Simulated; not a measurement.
Input:

Input:
```yaml
crystal:
  periodic: [false, false, false]
  atoms:
    - {symbol: O, position_ang: [-0.00000000, -0.00000000, -1.68048500]}
    - {symbol: C, position_ang: [-0.00000000, -0.00000000, -0.52503293]}
    - {symbol: S, position_ang: [0.00000000, 0.00000000, 1.03712985]}
basis:
  gaussian:
    orbitals: def2-TZVPD
hamiltonian:
  xc: {name: CAM-B3LYP}
magnetization: {spin_polarized: true, initial_magnetization: 2}
```

Predict the final energy.

-511.38872 Eh (CAM-B3LYP/def2-TZVPD). This is the triplet of OCS (unrestricted, ⟨S²⟩ = 2.008) at the fixed linear geometry given, an excited state; the ground state is a closed-shell singlet. The basis has 123 functions.
